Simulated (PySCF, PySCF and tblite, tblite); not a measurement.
# C₄H₈O₂: conformers and averaged spectra, part 3 of 3

PySCF and tblite. Atoms count from 0.

## 10. Couplings, conformer 3: B3LYP/6-31G*+pcJ-1

Job settings and geometry (Å):

```
{"job": {"xc": "B3LYP", "basis": {"default": "6-31G*", "H": "pcJ-1"}, "nuclei": ["H", "F", "P", "Si", "B"], "kind": "j"}, "charge": 0, "multiplicity": 1}
C     -2.027843     0.048400    -0.104855
C     -0.581110     0.166231     0.355471
C      0.385546    -0.380064    -0.704186
C      1.797460    -0.279142    -0.193225
O      2.412856    -1.155029     0.351575
O      2.309899     0.944885    -0.383868
H     -2.184219     0.609104    -1.023553
H     -2.698381     0.440588     0.655707
H     -2.287419    -0.991699    -0.287786
H     -0.444375    -0.392457     1.283473
H     -0.340763     1.212985     0.551193
H      0.293500     0.204463    -1.619718
H      0.158378    -1.426889    -0.905777
H      3.205795     0.998150    -0.015464
```

Standard output:

```text
coarse grid: 11480 points
cycle   1  E = -307.5737938950  dE =  8.074e-01  |g| = 1.002e+00  |ddm| = 3.135e+00
cycle   2  E = -307.1604829173  dE =  4.133e-01  |g| = 1.770e+00  |ddm| = 2.011e+00
cycle   3  E = -307.7470656797  dE = -5.866e-01  |g| = 3.551e-01  |ddm| = 1.466e+00
cycle   4  E = -307.7716304091  dE = -2.456e-02  |g| = 7.963e-02  |ddm| = 3.068e-01
cycle   5  E = -307.7726061440  dE = -9.757e-04  |g| = 2.886e-02  |ddm| = 6.625e-02
cycle   6  E = -307.7727984944  dE = -1.924e-04  |g| = 5.042e-03  |ddm| = 2.608e-02
cycle   7  E = -307.7728036979  dE = -5.204e-06  |g| = 1.626e-03  |ddm| = 4.926e-03
final grid: 110224 points
cycle   8  E = -307.7210621700  dE = -3.306e-05  |g| = 7.905e-03  |ddm| = 2.277e-02
cycle   9  E = -307.7210426664  dE =  1.950e-05  |g| = 1.235e-02  |ddm| = 1.563e-02
cycle  10  E = -307.7210762442  dE = -3.358e-05  |g| = 2.581e-03  |ddm| = 1.039e-02
cycle  11  E = -307.7210775584  dE = -1.314e-06  |g| = 2.339e-04  |ddm| = 1.963e-03
cycle  12  E = -307.7210775672  dE = -8.848e-09  |g| = 1.219e-04  |ddm| = 2.599e-04
cycle  13  E = -307.7210775699  dE = -2.659e-09  |g| = 2.820e-05  |ddm| = 9.136e-05
cycle  14  E = -307.7210775700  dE = -1.495e-10  |g| = 7.212e-06  |ddm| = 2.510e-05
converged SCF energy = -307.7210775700

Indirect spin-spin couplings (Hz)
  i      j    bonds     total        FC       PSO       DSO        SD
  6 H    7 H    2    -14.015   -13.463     2.218    -2.770         -
  6 H    8 H    2    -13.222   -12.693     2.160    -2.688         -
  6 H    9 H    3     14.509    15.441     1.922    -2.853         -
  6 H   10 H    3      4.049     4.160     0.359    -0.470         -
  6 H   12 H    4     -0.374    -0.244     0.332    -0.461         -
  6 H   13 H    6     -0.386    -0.006     0.844    -1.224         -
  7 H    8 H    2    -14.103   -13.551     2.217    -2.769         -
  7 H    9 H    3      3.578     3.705     0.352    -0.478         -
  7 H   10 H    3      3.663     3.781     0.342    -0.460         -
  7 H   11 H    4     -0.568    -0.129     1.028    -1.468         -
  7 H   12 H    4     -0.606    -0.160     1.036    -1.482         -
  7 H   13 H    6     -0.244     0.105     0.808    -1.157         -
  8 H    9 H    3      4.121     4.236     0.359    -0.474         -
  8 H   10 H    3     14.548    15.475     1.917    -2.844         -
  8 H   11 H    4     -0.402    -0.255     0.381    -0.527         -
  8 H   12 H    4      0.157    -0.281    -0.957     1.395         -
  8 H   13 H    6     -0.316     0.091     0.925    -1.333         -
  9 H   10 H    2    -13.046   -12.735     1.745    -2.056         -
  9 H   11 H    3     13.667    14.523     1.858    -2.714         -
  9 H   12 H    3      3.963     3.955     0.246    -0.238         -
  9 H   13 H    5     -0.354     0.070     0.875    -1.299         -
 10 H   11 H    3      4.400     4.348     0.178    -0.126         -
 10 H   12 H    3     13.376    14.230     1.863    -2.717         -
 10 H   13 H    5     -0.452    -0.043     0.824    -1.234         -
 11 H   12 H    2    -10.539   -10.219     1.798    -2.118         -
 11 H   13 H    4     -0.318     0.573     1.809    -2.701         -
 12 H   13 H    4      2.435     3.303     1.705    -2.573         -
```

Run time: 13 s. Hardware: 1 thread of Arm Neoverse V1, shared host; peak memory 0.77 GiB.

Key values: HOMO -7.31 eV, LUMO 0.40 eV; dipole 1.72 D.

## 11. Couplings, conformer 4: B3LYP/6-31G*+pcJ-1

Job settings and geometry (Å):

```
{"job": {"xc": "B3LYP", "basis": {"default": "6-31G*", "H": "pcJ-1"}, "nuclei": ["H", "F", "P", "Si", "B"], "kind": "j"}, "charge": 0, "multiplicity": 1}
C     -1.582983     0.261010     0.502713
C     -0.760465    -0.068311    -0.736522
C      0.510334    -0.852895    -0.384883
C      1.455683    -0.004893     0.425386
O      1.716867    -0.152591     1.588461
O      1.997688     0.976955    -0.309779
H     -1.892962    -0.651258     1.007294
H     -2.472876     0.823168     0.229466
H     -1.002048     0.854184     1.204943
H     -0.477682     0.851331    -1.251861
H     -1.360337    -0.668593    -1.423292
H      1.020618    -1.146439    -1.303255
H      0.257390    -1.740797     0.194556
H      2.590095     1.518656     0.234607
```

Standard output:

```text
coarse grid: 11480 points
cycle   1  E = -307.5736277478  dE =  8.080e-01  |g| = 9.999e-01  |ddm| = 3.136e+00
cycle   2  E = -307.1657156934  dE =  4.079e-01  |g| = 1.760e+00  |ddm| = 2.027e+00
cycle   3  E = -307.7461892800  dE = -5.805e-01  |g| = 3.559e-01  |ddm| = 1.480e+00
cycle   4  E = -307.7709562737  dE = -2.477e-02  |g| = 7.814e-02  |ddm| = 3.083e-01
cycle   5  E = -307.7718847866  dE = -9.285e-04  |g| = 2.895e-02  |ddm| = 6.458e-02
cycle   6  E = -307.7720765876  dE = -1.918e-04  |g| = 5.203e-03  |ddm| = 2.608e-02
cycle   7  E = -307.7720823667  dE = -5.779e-06  |g| = 1.404e-03  |ddm| = 5.111e-03
final grid: 110224 points
cycle   8  E = -307.7208083078  dE = -3.244e-05  |g| = 7.427e-03  |ddm| = 2.212e-02
cycle   9  E = -307.7207924915  dE =  1.582e-05  |g| = 1.129e-02  |ddm| = 1.452e-02
cycle  10  E = -307.7208209797  dE = -2.849e-05  |g| = 2.419e-03  |ddm| = 9.547e-03
cycle  11  E = -307.7208221224  dE = -1.143e-06  |g| = 2.279e-04  |ddm| = 1.841e-03
cycle  12  E = -307.7208221304  dE = -7.986e-09  |g| = 1.205e-04  |ddm| = 2.491e-04
cycle  13  E = -307.7208221330  dE = -2.543e-09  |g| = 2.996e-05  |ddm| = 9.237e-05
cycle  14  E = -307.7208221331  dE = -1.695e-10  |g| = 6.498e-06  |ddm| = 2.470e-05
converged SCF energy = -307.7208221331

Indirect spin-spin couplings (Hz)
  i      j    bonds     total        FC       PSO       DSO        SD
  6 H    7 H    2    -13.946   -13.417     2.167    -2.695         -
  6 H    8 H    2    -13.833   -13.398     1.979    -2.414         -
  6 H    9 H    3     14.460    15.370     1.888    -2.798         -
  6 H   10 H    3      4.308     4.431     0.362    -0.485         -
  6 H   11 H    4     -0.737    -0.309     1.011    -1.439         -
  6 H   12 H    4      0.180    -0.298    -1.020     1.498         -
  6 H   13 H    6     -0.402     0.030     0.933    -1.366         -
  7 H    8 H    2    -13.956   -13.471     2.099    -2.584         -
  7 H    9 H    3      3.614     3.714     0.302    -0.403         -
  7 H   10 H    3      3.522     3.672     0.394    -0.544         -
  7 H   11 H    4      1.120     1.581     1.235    -1.696         -
  7 H   12 H    4     -0.557    -0.111     1.049    -1.496         -
  7 H   13 H    6     -0.378    -0.026     0.779    -1.130         -
  8 H    9 H    3      3.900     3.980     0.269    -0.349         -
  8 H   10 H    3     15.319    16.233     1.896    -2.811         -
  8 H   11 H    4     -0.920    -0.403     1.166    -1.683         -
  8 H   12 H    4     -0.320    -0.234     0.224    -0.309         -
  9 H   10 H    2    -13.793   -13.460     1.827    -2.160         -
  9 H   11 H    3      2.814     2.816     0.256    -0.258         -
  9 H   12 H    3     13.304    14.153     1.858    -2.707         -
  9 H   13 H    5     -0.533    -0.065     0.942    -1.411         -
 10 H   11 H    3      6.167     6.122     0.106    -0.061         -
 10 H   12 H    3      2.904     2.991     0.368    -0.455         -
 10 H   13 H    5     -0.654    -0.028     1.374    -2.000         -
 11 H   12 H    2    -11.987   -11.657     1.824    -2.154         -
 11 H   13 H    4     -0.820     0.041     1.762    -2.623         -
 12 H   13 H    4      2.638     3.516     1.710    -2.589         -
```

It took 14 s on 1 thread of Arm Neoverse V1, shared host; peak memory 0.77 GiB.

This run: HOMO -7.32 eV, LUMO 0.29 eV; dipole 1.72 D.

## 12. Averages: properties at PBE0/pcSseg-1 in chloroform

Job settings and geometry (Å):

```
{"job": {"study": "conf", "smiles": "CCCC(=O)O", "search": {"seed": 4061, "n_embed": 150, "ff_keep": 22, "window": 3.0, "nmax": 10, "temps": [250, 273.15, 298.15, 323.15, 373.15], "t_ref": 298.15, "order": 0.0005}, "level": {"nmr": {"xc": "PBE0", "basis": "pcSseg-1", "solvent": "chloroform"}, "j": {"xc": "B3LYP", "basis": {"default": "6-31G*", "H": "pcJ-1"}, "nuclei": ["H", "F", "P", "Si", "B"]}}, "kind": "conf"}, "charge": 0, "multiplicity": 1}
C     -2.054586    -0.330544     0.077506
C     -0.766891     0.458143    -0.117971
C      0.459231    -0.377758     0.235736
C      1.743849     0.385126     0.049002
O      1.848211     1.520689    -0.325845
O      2.811837    -0.367865     0.359098
H     -2.915818     0.280693    -0.179738
H     -2.156594    -0.648189     1.113068
H     -2.061864    -1.216198    -0.554324
H     -0.779861     1.352516     0.506749
H     -0.685828     0.787423    -1.154957
H      0.511410    -1.275039    -0.385521
H      0.417197    -0.709164     1.276101
H      3.629031     0.139696     0.233115
```

Standard output:

```text
conformer  sym    E(xTB)   E(DFT)   G(298.15 K)  weight  dipole/D
    1     C1      0.025    0.148    0.015   0.4046    1.910
    2     Cs      0.000    0.000    0.000   0.4152    1.945
    3     C1      0.308    1.083    0.896   0.0915    2.212
    4     C1      0.352    0.987    0.914   0.0887    2.216

mean shielding (ppm) by class
class atoms           250 K   273.15 K   298.15 K   323.15 K   373.15 K
  0 C  0            171.752    171.723    171.694    171.666    171.616
  1 C  1            164.944    164.847    164.747    164.653    164.484
  2 C  2            149.133    149.055    148.975    148.899    148.764
  3 C  3              5.877      5.877      5.877      5.877      5.876
  4 O  4            -78.503    -78.749    -79.013    -79.268    -79.734
  5 O  5            122.493     122.52    122.559    122.603    122.696
  6 H  6,7,8         30.693     30.691     30.689     30.687     30.684
  7 H  9,10          30.034     30.028     30.023     30.018     30.009
  8 H  11,12         29.222     29.224     29.227     29.229     29.233
  9 H  13            24.964     24.968     24.971     24.974      24.98
```

The search (ETKDG, MMFF94s, GFN2-xTB) embedded 150 structures, kept 4 distinct ones after the force field and 4 after xTB; 4 were carried on (window 3.0 kcal/mol at the search's own energies). Energies: PBE0/pcSseg-1 in chloroform with D3(BJ).

Conformer by conformer (298 K):

```csv
no.,group,mirror pair,ΔE xTB,ΔE DFT,ΔG,weight (%),μ (D),C0–C1–C2–C3 (°),C1–C2–C3–O5 (°),O4–C3–O5–H13 (°),"A, B, C (GHz)"
1,C1,yes,0.03,0.15,0.01,40.5,1.91,70,-153,1,"6.45, 2.27, 2.10"
2,Cs,no,0.00,0.00,0.00,41.5,1.95,-180,-180,0,"9.11, 1.85, 1.58"
3,C1,yes,0.31,1.08,0.90,9.2,2.21,-178,-83,-1,"8.16, 1.89, 1.70"
4,C1,yes,0.35,0.99,0.91,8.9,2.22,-66,-70,-1,"5.75, 2.45, 2.20"
```

Energies in kcal/mol. ΔG holds xTB vibrations and rotation, symmetry numbers and mirror pairs.

Weights (%) by temperature:

```csv
no.,250 K,273 K,298 K,323 K,373 K
2,45.7,43.5,41.5,39.7,36.7
1,41.2,40.9,40.5,39.9,38.8
3,6.6,7.8,9.2,10.4,12.6
4,6.6,7.7,8.9,9.9,11.8
```

How the weights hang on the way they are made:

```csv
scheme,2,1,3,4,mean μ (D)
DFT free energy,42,40,9,9,1.98
"DFT energy, symmetry counted",31,48,10,12,1.99
DFT energy alone,47,37,8,9,1.98
"xTB energy, symmetry counted",19,37,23,21,2.05
xTB free energy,27,33,22,17,2.04
lowest conformer only,100,0,0,0,1.95
equal weights,25,25,25,25,2.07
conformers found from three starts alone,51,49,0,0,1.93
```

Shifts against references run at the same level (¹³C TMS 187.6, ¹⁷O H2O 342.2, ¹H TMS 31.70 ppm of shielding), by class of atoms, at 298 K:

```csv
atoms,environment,no. 2,no. 1,no. 3,average
C3,carboxylic acid carbon,181.8,181.6,182.0,181.7
C2,sp3 CH2 α to a carbonyl,38.2,37.8,41.8,38.6
C1,sp3 CH2,22.3,21.9,27.2,22.8
C0,methyl carbon,15.6,15.8,17.8,15.9
H13,hydrogen on an acid hydroxyl oxygen,6.73,6.78,6.56,6.73
"H11, H12",hydrogen on an sp3 CH2 α to a carbonyl,2.45,2.54,2.29,2.47
"H9, H10",hydrogen on an sp3 CH2,1.57,1.72,1.80,1.68
"H6, H7, H8",hydrogen on a methyl carbon,1.04,0.94,1.15,1.01
O4,carbonyl oxygen,423.1,414.3,423.6,421.2
O5,acid hydroxyl oxygen,216.6,224.3,217.4,219.7
```

Couplings (Hz, B3LYP/6-31G*+pcJ-1; one pair named for each class), from conformers that hold 100 % of the weight:

```csv
pair,bonds,no. 2,no. 1,no. 3,average
H11–H12,2,-19.1,-17.6,-10.5,-17.1
H9–H10,2,-14.3,-13.7,-13.1,-13.9
H6–H7,2,-13.7,-13.7,-13.8,-13.8
H9–H11,3,13.4,2.2,13.5,8.0
H6–H9,3,7.6,7.3,7.4,7.5
H9–H12,3,4.1,9.6,4.2,6.8
H11–H13,4,-1.2,-0.8,1.1,-0.7
```

Effective distances for nuclear Overhauser effects, ⟨r⁻⁶⟩^(−1/6) over all pairs of two classes (Å): H6···H9 2.61; H9···H11 2.63; H6···H11 3.02; H11···H13 3.51; H9···H13 4.41.

## 13. Outcome

What follows sums up all 3 parts.

| quantity | value |
| --- | --- |
| conformers | 4; the first in weight is no. 2 (Cs), 42 % at 298 K |
| root-mean-square dipole | 1.98 D |
| averaged ¹³C shifts (PBE0/pcSseg-1 in chloroform) | 181.7, 38.6, 22.8, 15.9 ppm |
| averaged ¹H shifts (PBE0/pcSseg-1 in chloroform) | 6.73, 2.47, 1.68, 1.01 ppm |

Conformer 2 leads with 42 % at 298 K, and its share goes from 46 % at 250 K to 37 % at 373 K. Among conformers over 5 %, C1 differs by 5.4 ppm, while the average moves by 0.5 ppm from 250 to 373 K. Among vicinal couplings, H9–H11 differs most between the conformers listed (13.4 for no. 2, 2.2 for no. 1, 13.5 for no. 3; average 8.0 Hz). Protons on O, N, S or Se exchange and bind to solvent, so their values hold for the lone molecule only.
